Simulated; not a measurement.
Input file for the program: R-PBE/def2-TZVPPD on CH4S (SMILES CS). Files ending in .json are basis or fitting sets from the Basis Set Exchange.

Input:
```yaml
crystal:
  periodic: [false, false, false]
  atoms:
    - {symbol: C, position_ang: [0.90059686, 0.72766348, 3.08637256]}
    - {symbol: S, position_ang: [-0.73699858, -0.07169051, 3.06999601]}
    - {symbol: H, position_ang: [0.90601075, 1.60187676, 3.73383551]}
    - {symbol: H, position_ang: [1.59349010, -0.01030070, 3.48716050]}
    - {symbol: H, position_ang: [1.21811711, 0.99783166, 2.08128226]}
    - {symbol: H, position_ang: [-1.42547954, 0.97031069, 2.57631322]}
basis:
  gaussian:
    orbitals: def2-TZVPPD.json
hamiltonian:
  xc: {name: PBE}
scf: {lower_state_search: off}
```

The head of its log:

```
WARN dft: RAYON_NUM_THREADS=2 ignored (pool sized by the plan → 2); use --threads N
Functional definition: PBE
these checks for a lower state are left out or cut short: stability, starts, cluster_reference, orbital_swaps, neighbouring_geometries, increment
integrals: 0.05 GiB planned
728 factors; their error is unknown
mean field: 0.47 GiB planned
mean field evaluation 1: about -11925.4204 eV, gradient 5.4e1 eV
mean field evaluation 2: about -11914.1545 eV, gradient 7.9e1 eV
```

Task: What total energy does the run end on?

Result: -438.4967 hartree.
